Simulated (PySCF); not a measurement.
## How long do these jobs take?

Single jobs in PySCF with density fitting, those on clusters of several parts including the runs of the parts alone, on shared hosts, each launched as `OMP_NUM_THREADS=1 python cluster_run.py task.json out`; times are rough.

| system (of a reaction: its main species) | parts or species | job | basis functions | threads × CPU | wall time | peak memory (GiB) |
| --- | --- | --- | --- | --- | --- | --- |
| selenium difluoride and hydrogen sulfide | 2 | CCSD(T) and MP2 interaction energies, CCSD(T) in aug-cc-pVDZ, MP2 up to aug-cc-pVQZ | 429 | 1 × Arm Neoverse N1 | 16 min | 2.4 |
| hydrogen cyanide and dimethyl sulfide | 2 | interaction energy with counterpoise and decomposition, PBE0-D3(BJ)/def2-SVPD | 163 | 1 × Arm Neoverse N1 | 31 s | 0.73 |
| CH4OSZn2 | 1 | core levels, SCAN, 3 core holes | 170 | 1 × Arm Neoverse N1 | 41 s | 0.42 |
| Ca2+ and 2 × hydrogen fluoride | 3 | spin-spin couplings, B3LYP/pcJ-1, pcSseg-1 on Ca | 112 | 1 × Arm Neoverse N1 | 7.7 s | 0.41 |
| V(=O)Cl3 and hydride | 2 | interaction energy with counterpoise and decomposition, PBE0-D3(BJ)/def2-TZVP | 193 | 1 × Arm Neoverse N1 | 72 s | 0.68 |

```csv
system (of a reaction: its main species),parts or species,job,basis functions,threads × CPU
CH6OSSi2,1,"excited states, PBE/6-31G*, 6 singlets, 4 triplets, polarisability",94,1 × Arm Neoverse N1
gallane and ammonia,2,"core levels, SCAN, 1 core hole",102,1 × Arm Neoverse N1
SiH5N,4,"reaction energy, RI-MP2/def2-TZVPD",173,1 × Arm Neoverse N1
```

Problem. Estimate wall time and peak memory of the jobs in the second table.

Solution. CH6OSSi2, excited states: 20 s, 0.54 GiB; gallane and ammonia, core levels: 7.8 s, 0.48 GiB; SiH5N, reaction energy: 7.3 s, 0.51 GiB.
